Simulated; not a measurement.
Relaxation of C₂H₇FN₂ (12 atoms, charge 0, multiplicity 1), to a largest force component of 0.015 eV/Å in at most 40 steps.

Theory: RKS r2SCANh/6-31G.

```xyz
12
Properties=species:S:1:pos:R:3
N -1.243 -0.777 0.183
C 0.088 -0.544 0.654
C 0.770 0.664 -0.025
N 0.671 0.710 -1.456
F 0.256 1.795 0.470
H -1.323 -0.299 -0.801
H -1.399 -1.739 -0.009
H 0.691 -1.441 0.440
H 0.069 -0.371 1.781
H 1.871 0.667 0.257
H 0.826 -0.217 -1.803
H -0.397 0.754 -1.557
```

Question: Where does it end, and by what steps?

Answer: It converged. Limits of this set-up: no polarisation functions. After 25 steps the energy has fallen by 1.753 eV; H7 moved furthest, 1.71 Å.

| step | energy less start (eV) | largest force component (eV/Å) | accepted |
| --- | --- | --- | --- |
| 0 | 0.0000 | 3.599 | yes |
| 1 | -0.6887 | 1.977 | yes |
| 2 | -0.8869 | 0.894 | yes |
| 3 | -0.9526 | 0.500 | yes |
| 4 | -0.9248 | 1.070 | no |
| 5 | -1.0151 | 0.204 | yes |
| 6 | -1.0352 | 0.292 | yes |
| 7 | -1.0590 | 0.617 | yes |
| 8 | -1.1401 | 0.555 | yes |
| 9 | -1.2134 | 0.694 | yes |
| 10 | -1.2791 | 1.575 | yes |
| 11 | -1.4088 | 0.949 | yes |
| 12 | -1.4996 | 0.643 | yes |
| 13 | -1.5585 | 0.201 | yes |
| 14 | -1.5771 | 0.281 | yes |
| 15 | -1.6096 | 0.308 | yes |
| 16 | -1.6395 | 0.282 | yes |
| 17 | -1.6494 | 0.906 | yes |
| 18 | -1.6980 | 0.288 | yes |
| 19 | -1.7189 | 0.847 | yes |
| 20 | -1.7377 | 0.433 | yes |
| 21 | -1.7484 | 0.099 | yes |
| 22 | -1.7519 | 0.140 | yes |
| 23 | -1.7527 | 0.040 | yes |
| 24 | -1.7528 | 0.017 | yes |
| 25 | -1.7528 | 0.008 | yes |

```xyz
12
Properties=species:S:1:pos:R:3
N -1.186 -0.844 -0.059
C 0.167 -0.757 0.479
C 0.796 0.520 -0.048
N 0.729 0.591 -1.431
F -0.018 1.600 0.621
H -1.621 -1.753 -0.004
H -1.783 -0.094 0.264
H 0.746 -1.612 0.121
H 0.219 -0.737 1.578
H 1.802 0.697 0.334
H 1.153 1.373 -1.900
H -0.124 0.217 -1.824
```

The run took 2.1 min on 1 thread of Arm Neoverse V2, on a shared host, peak memory 0.16 GiB.
